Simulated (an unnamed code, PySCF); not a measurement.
Donors bound to Al(H)3. All species are isolated molecules in the gas phase. One relaxed conformer stands for each flexible species; it need not be the lowest. Strings in code marks are SMILES.

Quantity: vertical ionisation energy (energy after one electron is removed minus that of the parent at the parent's geometry), in eV.

Level 1: frozen-core MP2/cc-pVTZ // B3LYP-D3(BJ)/def2-SVP (unnamed code)
Level 2: minus the HOMO energy of B3LYP-D3(BJ)/def2-TZVP // B3LYP-D3(BJ)/def2-SVP (PySCF)
Level 3: minus the HOMO energy of PBE-D3(BJ)/def2-TZVP // B3LYP-D3(BJ)/def2-SVP (PySCF)
Level 4: HF/cc-pVTZ // B3LYP-D3(BJ)/def2-SVP (unnamed code)

| species | level 2 | level 3 | level 4 |
|---|---|---|---|
| [Al(H)3(NCH)] | 7.29 | 6.29 | 9.30 |
| `CSC` | 6.05 | 5.03 | 7.60 |
| [Al(H)3(O(CH3)2)] | 7.18 | 6.11 | 9.26 |
| [Al(H)3(CO)] | 8.13 | 7.11 | 10.25 |
| `O` | 8.61 | 6.97 | 10.88 |
| `N` | 7.45 | 6.07 | 9.43 |
| [Al(H)3(CH3OH)] | 7.23 | 6.15 | 9.37 |
| `CO` | 7.65 | 6.17 | 9.68 |
| [Al(H)3(H2O)] | 7.37 | 6.28 | 9.59 |
| `CC#N` | 9.19 | 8.07 | 10.84 |
| [Al(H)3(CH3CN)] | 6.98 | 5.96 | 8.98 |
| `C#N` | 10.11 | 8.99 | 11.94 |

### Question
What does level 1 give for each?

### Answer

- [Al(H)3(NCH)]: 10.13
- `CSC`: 8.75
- [Al(H)3(O(CH3)2)]: 9.96
- [Al(H)3(CO)]: 10.85
- `O`: 12.65
- `N`: 10.93
- [Al(H)3(CH3OH)]: 10.08
- `CO`: 11.29
- [Al(H)3(H2O)]: 10.31
- `CC#N`: 12.82
- [Al(H)3(CH3CN)]: 9.81
- `C#N`: 14.01
